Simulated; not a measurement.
Antifluorite Na2Se, relaxed (plane waves) with several semilocal functionals. Each gives its own volume and its own bulk modulus:

```tsv
level	V0 (Å³/atom)	bulk modulus (GPa)	ln V0	ln B0
LDA	24.445	28.72	3.1964	3.3576
r²SCAN	26.004	26.24	3.2583	3.2673
PBE	26.774	23.89	3.2874	3.1735
```

### Question
Fit a straight line to ln B0 against ln V0. What does it predict for PBEsol, whose volume is 25.880 Å³/atom?

### Answer
With x = ln V0 and y = ln B0: means 3.24737 and 3.26613; Σ(Δx Δy) = -0.008357, Σ(Δx²) = 0.004320, so the slope is -1.93. At x = 3.2535 the line gives y = 3.26613 + (-1.93) × (3.2535 − 3.24737) = 3.2543, or 25.90 GPa. The run with PBEsol gives 25.20 GPa, -2.7 % from the line. The rows used scatter about it by up to 2.3 %, while the largest value lies 20 % above the smallest. For comparison, PBE's own equation of state has B′ = 4.3, the slope −d ln B/d ln V at a fixed functional; the two needn't agree, since functionals also differ at one volume.

The program's density-functional and Hartree–Fock values are scalar-relativistic unless marked +SOC, with PAW data made under PBE.

The program is a first-principles code.
